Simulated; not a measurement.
Relaxation of hydrogen cyanide in an excited triplet state, not its singlet ground state (intended: bonds C1–N2, C1–H3; all coordinates scaled by 0.88). The molecule starts linear and bends during the run. Method: frozen-core CCSD(T)/def2-TZVP, unrestricted.

Input:
```yaml
crystal:
  periodic: [false, false, false]
  atoms:
    - { symbol: C, position_ang: [-0.0232, -0.0004, 0.0] }
    - { symbol: N, position_ang: [0.9777, 0.0147, 0.0] }
    - { symbol: H, position_ang: [-0.9545, -0.0143, 0.0] }
basis:
  gaussian: { orbitals: def2-TZVP }
correlation:
  method: ccsd_t
scf:
  omitted_lower_state_checks: [cluster_reference, increment]
magnetization:
  spin_polarized: true
  initial_magnetization: 2
relax:
  f_tol: 0.004
  max_steps: 150
  escape_saddle: false
```

Output:

```
[...]
perturbative tasks: 4080 of 16320
perturbative tasks: 4896 of 16320
perturbative tasks: 5712 of 16320
perturbative tasks: 6528 of 16320
perturbative tasks: 7344 of 16320
perturbative tasks: 8160 of 16320
perturbative tasks: 8976 of 16320
perturbative tasks: 9792 of 16320
perturbative tasks: 10608 of 16320
perturbative tasks: 11424 of 16320
perturbative tasks: 12240 of 16320
perturbative tasks: 13056 of 16320
perturbative tasks: 13872 of 16320
perturbative tasks: 14688 of 16320
perturbative tasks: 15504 of 16320
perturbative correction -0.40557225 eV, -0.0149045052 hartree
the calculation of the forces begins
WARN: the results are in doubt because the forces depend on a large response of the orbitals (multiplier 0.023) and may be wrong
relax step  54: F+E_penalty+E_count = -2533.35867833 eV  Δ(F+E_penalty+E_count) = +7.188e-3 eV  max|allowed force component| = 2.983e-1 eV/Å  Δτ_max = 0.0000 Å  (72 SCF iters, rejected (line search))
these checks for a lower state are left out or cut short: starts, cluster_reference, orbital_swaps, neighbouring_geometries, increment
integrals: 0.06 GiB planned
488 factors; integrals over basis functions are off by at most 7.8e-4 eV
mean field: 0.10 GiB planned
mean field -2524.64207767 eV, -92.7788850907 hartree, gradient 1.8e-6 eV, S^2 2.127965; 0 other end points of the search recorded, 0 dependent functions left out
2 core orbitals not correlated
reference -2524.64207767 eV, -92.7788850907 hartree; 6, 4 occupied and 60, 62 virtual orbitals, 488 factors
densities: 0.33 GiB planned
second order -7.34657773 eV of doubles, -0.00000000 eV of singles
coupled cluster: 0.24 GiB planned
cycle   1  -7.74673679 eV  change   -4.0e-1 eV  update   8.5e-2  0.14 s
cycle   2  -8.09400599 eV  change   -3.5e-1 eV  update   4.3e-2  0.14 s
cycle   3  -8.24525579 eV  change   -1.5e-1 eV  update   3.2e-2  0.13 s
cycle   4  -8.28407908 eV  change   -3.9e-2 eV  update   1.8e-2  0.14 s
cycle   5  -8.29564762 eV  change   -1.2e-2 eV  update   8.8e-3  0.16 s
cycle   6  -8.30415812 eV  change   -8.5e-3 eV  update   5.3e-3  0.13 s
cycle   7  -8.30863398 eV  change   -4.5e-3 eV  update   3.4e-3  0.13 s
cycle   8  -8.30977867 eV  change   -1.1e-3 eV  update   1.9e-3  0.14 s
cycle   9  -8.31088377 eV  change   -1.1e-3 eV  update   1.1e-3  0.14 s
cycle  10  -8.31141440 eV  change   -5.3e-4 eV  update   7.0e-4  0.16 s
cycle  11  -8.31145984 eV  change   -4.5e-5 eV  update   4.5e-4  0.12 s
cycle  12  -8.31128838 eV  change    1.7e-4 eV  update   1.9e-4  0.13 s
cycle  13  -8.31111801 eV  change    1.7e-4 eV  update   8.5e-5  0.14 s
cycle  14  -8.31104961 eV  change    6.8e-5 eV  update   4.4e-5  0.16 s
cycle  15  -8.31104266 eV  change    7.0e-6 eV  update   2.5e-5  0.17 s
cycle  16  -8.31102332 eV  change    1.9e-5 eV  update   1.3e-5  0.14 s
cycle  17  -8.31101576 eV  change    7.6e-6 eV  update   6.9e-6  0.12 s
cycle  18  -8.31101321 eV  change    2.5e-6 eV  update   3.1e-6  0.13 s
cycle  19  -8.31101306 eV  change    1.5e-7 eV  update   1.3e-6  0.15 s
cycle  20  -8.31101348 eV  change   -4.1e-7 eV  update   6.9e-7  0.15 s
cycle  21  -8.31101340 eV  change    7.3e-8 eV  update   2.8e-7  0.11 s
perturbative tasks: 0 of 16320
perturbative tasks: 816 of 16320
perturbative tasks: 1632 of 16320
perturbative tasks: 2448 of 16320
perturbative tasks: 3264 of 16320
perturbative tasks: 4080 of 16320
perturbative tasks: 4896 of 16320
perturbative tasks: 5712 of 16320
perturbative tasks: 6528 of 16320
perturbative tasks: 7344 of 16320
perturbative tasks: 8160 of 16320
perturbative tasks: 8976 of 16320
perturbative tasks: 9792 of 16320
perturbative tasks: 10608 of 16320
perturbative tasks: 11424 of 16320
perturbative tasks: 12240 of 16320
perturbative tasks: 13056 of 16320
perturbative tasks: 13872 of 16320
perturbative tasks: 14688 of 16320
perturbative tasks: 15504 of 16320
perturbative correction -0.40558565 eV, -0.0149049979 hartree
the calculation of the forces begins
WARN: the results are in doubt because the forces depend on a large response of the orbitals (multiplier 0.023) and may be wrong
relax step  55: F+E_penalty+E_count = -2533.35867673 eV  Δ(F+E_penalty+E_count) = +7.190e-3 eV  max|allowed force component| = 2.990e-1 eV/Å  Δτ_max = 0.0000 Å  (74 SCF iters, rejected (line search))
Unfinished report: …
this run last wrote the structure of step 33 to last_step.txt
Error: geometry relaxation stalled after 55 steps at max|allowed force component| = 4.23e0 eV/Å: a line search along the steepest descent rejected every trial down to a displacement of 1.2e-5 Å, where the energy changed by +7.19e-3 eV against the -1.09e-4 eV the forces predict — the energy disagrees with the forces at that scale, which further steps cannot mend; in a Gaussian basis set `accuracy: high`, else tighten `scf.convergence` (under a hybrid functional on plane waves `scf.exx.energy_threshold` too), narrow the smearing (`scf.occupations.width`), refine the k-mesh (`kpoints`) and, where the input allows it, the basis (`basis.ecutwfc`)
```

The run did not converge; its last values are not results. Cause: geometry relaxation stalled after 55 steps at max|allowed force component| = 4.23e0 eV/Å: a line search along the steepest descent rejected every trial down to a displacement of 1.2e-5 Å, where the energy changed by +7.19e-3 eV against the -1.09e-4 eV the ….
